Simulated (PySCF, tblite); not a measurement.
Isomers of C5H6N (doublet state), one GFN2-xTB conformer each. Single-point energies are computed at B3LYP/pcH-1 (PySCF, gas phase, no added dispersion term), electronic only. GFN2-xTB treats the open shell by occupation alone, and not every SCF solution was tested for stability.

```json
{"SMILES": "[CH2]C#C/C=N\\C", "GFN2-xTB relative energy (kcal/mol)": "5.7"}
{"SMILES": "C=C/C=[C]/N=C", "GFN2-xTB relative energy (kcal/mol)": "0.0"}
{"SMILES": "C=[C]/C=C/N=C", "GFN2-xTB relative energy (kcal/mol)": "4.1"}
{"SMILES": "C=[C]CCC#N", "GFN2-xTB relative energy (kcal/mol)": "17.4"}
```

Conformers: `[CH2:1]=[CH:2]/[CH:3]=[C:4]/[N:5]=[CH2:6]` (doublet state) with C1–C2–C3–C4 -176°; `[CH2:1]=[C:2]/[CH:3]=[CH:4]/[N:5]=[CH2:6]` (doublet state) with C3–C4–N5–C6 29°; `[CH2:1]=[C:2][CH2:3][CH2:4][C:5]#[N:6]` (doublet state) with C1–C2–C3–C4 -132°, C2–C3–C4–C5 -179°.

Problem. What does B3LYP/pcH-1 give for the same structures?

Solution. 
```json
{"SMILES": "C=[C]CCC#N", "B3LYP/pcH-1 E (Eh)": "-248.80062", "B3LYP/pcH-1 (kcal/mol)": "0.0", "GFN2-xTB (kcal/mol)": "17.4", "point group": "C1"}
{"SMILES": "C=[C]/C=C/N=C", "B3LYP/pcH-1 E (Eh)": "-248.79049", "B3LYP/pcH-1 (kcal/mol)": "6.4", "GFN2-xTB (kcal/mol)": "4.1", "point group": "C1"}
{"SMILES": "C=C/C=[C]/N=C", "B3LYP/pcH-1 E (Eh)": "-248.78876", "B3LYP/pcH-1 (kcal/mol)": "7.4", "GFN2-xTB (kcal/mol)": "0.0", "point group": "C1"}
{"SMILES": "[CH2]C#C/C=N\\C", "B3LYP/pcH-1 E (Eh)": "-248.78760", "B3LYP/pcH-1 (kcal/mol)": "8.2", "GFN2-xTB (kcal/mol)": "5.7", "point group": "Cs"}
```

GFN2-xTB puts C=C/C=[C]/N=C lowest instead; measured from each level's own lowest isomer, the values differ by up to 17.4 kcal/mol (C=[C]CCC#N: 17.4 against 0.0). Neighbours under 5.0 kcal/mol apart (C=[C]/C=C/N=C and C=C/C=[C]/N=C; C=C/C=[C]/N=C and [CH2]C#C/C=N\C) can change places with a better method, another conformer or zero-point energy.

Problem. What happens when harmonic zero-point energies from GFN2-xTB frequencies are added?

Solution. 
| SMILES | ZPE (kcal/mol) | electronic (kcal/mol) | with ZPE (kcal/mol) |
| --- | --- | --- | --- |
| C=[C]CCC#N | 56.8 | 0.0 | 0.0 |
| C=[C]/C=C/N=C | 56.0 | 6.4 | 5.6 |
| C=C/C=[C]/N=C | 55.8 | 7.4 | 6.5 |
| [CH2]C#C/C=N\C | 56.2 | 8.2 | 7.5 |

The zero-point energies span 1.0 kcal/mol. The order is unchanged.

Wall-clock times with 12 atoms in the input: PySCF (4 runs), 28 to 33 s each. They ran on one thread of Arm Neoverse V1 or Arm Neoverse V2. The times give a sense of scale. The hosts were shared with other jobs.
